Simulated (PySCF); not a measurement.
Molecule: alpha-epichlorohydrin, C3H5ClO.

Geometry:
| atom | x (Å) | y (Å) | z (Å) |
| --- | --- | --- | --- |
| Cl1 | 2.070 | 0.784 | 1.078 |
| C2 | 1.208 | -0.176 | -0.156 |
| C3 | -0.172 | 0.370 | -0.375 |
| C4 | -1.312 | -0.145 | 0.379 |
| O5 | -1.085 | -0.529 | -0.961 |
| H6 | 1.156 | -1.218 | 0.187 |
| H7 | 1.802 | -0.138 | -1.079 |
| H8 | -0.212 | 1.400 | -0.755 |
| H9 | -2.183 | 0.500 | 0.550 |
| H10 | -1.147 | -0.923 | 1.136 |

Spin–spin couplings on one PBE0-D3(BJ)/def2-SVP geometry, PySCF, gas phase, non-relativistic, equivalent pairs averaged (without the spin–dipole term); isotopes 13C, 1H; basis pcJ-1.

Problem. How do the couplings (Hz) change with the functional? Times are CPU seconds on 1 thread of an Arm Neoverse V2, shared host.

Solution. 
```tsv
functional	functions	1J(C3,H8)	1J(C4,H9)	1J(C4,H10)	1J(C2,H6)	1J(C2,H7)	1J(C2,C3)	1J(C3,C4)	core-s
HF	189	219.7	217.8	215.6	193.1	193.0	86.6	56.3	9.5
LDA	189	146.9	143.7	142.3	120.0	121.5	33.4	19.1	9.5
PBE	189	171.9	168.8	167.4	143.4	144.4	44.1	26.9	13
KT2	189	185.0	182.1	179.9	152.3	154.0	34.0	20.2	13
B3LYP	189	186.6	184.0	182.6	157.6	158.1	52.1	31.6	13
PBE0	189	177.2	174.2	172.5	148.9	149.8	50.3	30.3	12
B97-2	189	169.4	167.6	166.1	142.1	142.7	49.1	28.8	12
BHandHLYP	189	198.7	196.4	194.5	170.0	170.4	62.5	38.4	13
CAM-B3LYP	189	184.0	181.2	179.6	155.1	155.7	52.5	30.9	17
```
